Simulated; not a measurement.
## What a trial cell of ScZn₃ relaxes into

Method: DFT PBE, scalar-relativistic, plane waves, PAW.

ScZn₃ was placed on the A15 structure type (Pm-3n, No. 223), with Sc in place of Si, Zn in place of Cr, at a guessed volume.

Input of the last, converged step (default PAW datasets):

```yaml
crystal:
  lattice:
    - [5.2260826067, 0.0, 0.0]
    - [0.0, 5.2260826067, 0.0]
    - [0.0, 0.0, 5.2260826067]
  atoms:
    - { symbol: Sc, position: [0.0, 0.0, 0.0] }
    - { symbol: Sc, position: [0.5, 0.5, 0.5] }
    - { symbol: Zn, position: [0.0, 0.5, 0.25] }
    - { symbol: Zn, position: [0.0, 0.5, 0.75] }
    - { symbol: Zn, position: [0.25, 0.0, 0.5] }
    - { symbol: Zn, position: [0.75, 0.0, 0.5] }
    - { symbol: Zn, position: [0.5, 0.75, 0.0] }
    - { symbol: Zn, position: [0.5, 0.25, 0.0] }
basis:
  ecutwfc: 420
kpoints:
  mp_grid: { grid: [8, 8, 8] }
hamiltonian:
  xc: pbe
scf:
  occupations: { method: gaussian, width: 0.1 }
output:
  forces: true
  stress: true
  eigenvalues: true
relax:
  adjacent_minimum: "off"
  f_tol: 0.01
  max_steps: 80
  cell: { stress_tol: 0.05 }
```

Launched as:

```bash
dft run input.yaml --threads 1 --pin off --max-ram 2560MiB --backend cpu --events-out ev --progress --plain --runs-dir out
```

Time: 34 s on 1 thread of Intel(R) Xeon(R) 6975P-C (Granite Rapids), with other jobs on the host, peak memory 0.59 GiB.

The program printed at the end:

```
SCF converged after 6 iterations
Free energy (F): -24186.227552 eV
Harris-Foulkes:  -24186.227552 eV  (|F-HF|=3.64e-12)
Internal energy: -24186.187649 eV  (E = F + TS)
E sigma→0 (E₀):  -24186.207601 eV
Entropy (-TS):   -0.039903 eV (-4.988 meV/atom)
Fermi energy:    10.219178 eV
--- Per-component energies (eV) ---
  E_band       = -71.428720
  E_kinetic    = 1307.710890
  E_local      = -11235.618348  (includes V_loc(G=0)·N_el)
  E_nonlocal   = 3824.502346
  E_hartree    = 4589.510470
  E_xc         = -1035.373155
  E_vxc        = -574.056674  (∫ρ·V_xc dr)
  E_paw        = -12854.044733  (= ΣΔE_a)
  E_vpaw       = -2572.985611  (= ΣTr[D̂ρ^β])
  E_aug_tail   = -0.002168  (compensation charges beyond the density's cutoff)
  E_ewald      = -8782.872952
  E_smearing   = -0.039903  (= −TS)
  E_closure    = 0.000000  (closes the sum)
  Σ components = -24186.227552   (vs F -24186.227552, Δ=0.00e0)
--- Forces (eV/Å), atoms counted from 1 ---
  atom   1  Sc     0.00000000     0.00000000     0.00000000
  atom   2  Sc     0.00000000     0.00000000     0.00000000
  atom   3  Zn     0.00000000     0.00000000     0.00000000
  atom   4  Zn     0.00000000     0.00000000     0.00000000
  atom   5  Zn     0.00000000     0.00000000     0.00000000
  atom   6  Zn     0.00000000     0.00000000     0.00000000
  atom   7  Zn     0.00000000     0.00000000     0.00000000
  atom   8  Zn     0.00000000     0.00000000     0.00000000
  max |Σ_I F_I| component: 1.71e-17 eV/Å
--- Stress (GPa, compression-positive) ---
        0.036223       0.000000       0.000000
        0.000000       0.036223       0.000000
        0.000000       0.000000       0.036223
  P = ⅓ Tr σ = 0.0362 GPa (0.362 kbar)
--- Relaxed structure (2 steps of the walk, 2 accepted, 1 SCFs on fresh bases) ---
  F+E_penalty+E_count = -24186.22755202 eV   max|allowed force component| = 3.950e-17 eV/Å   (the final SCF, on the basis selected at the relaxed cell)
  cell:  # Å, volume = 142.3995 Å³
    - [5.221991, 0.000000, 0.000000]
    - [0.000000, 5.221991, 0.000000]
    - [0.000000, 0.000000, 5.221991]
  atoms:
    - { symbol: Sc, position: [0.000000, 0.000000, 0.000000] }
    - { symbol: Sc, position: [0.5, 0.5, 0.5] }
    - { symbol: Zn, position: [0.000000, 0.5, 0.25] }
    - { symbol: Zn, position: [0.000000, 0.5, 0.75] }
    - { symbol: Zn, position: [0.25, 0.000000, 0.5] }
    - { symbol: Zn, position: [0.75, 0.000000, 0.5] }
    - { symbol: Zn, position: [0.5, 0.75, 0.000000] }
    - { symbol: Zn, position: [0.5, 0.25, 0.000000] }
```

Absolute energies hang on the potentials; compare differences alone.

The result has space group Pm-3n (No. 223). Sc has 12 Zn at 2.92 Å; Zn is coordinated by 2 Zn at 2.61 Å, 4 Sc at 2.92 Å and 8 Zn at 3.20 Å.

Against the elements it lies at -0.05 eV/atom. Formation energies are uncorrected and refer to the elements' standard structures at the same level.

The k mesh leaves about 4 meV/atom of noise in metals.

A structure relaxed within its symmetry needn't be a true minimum.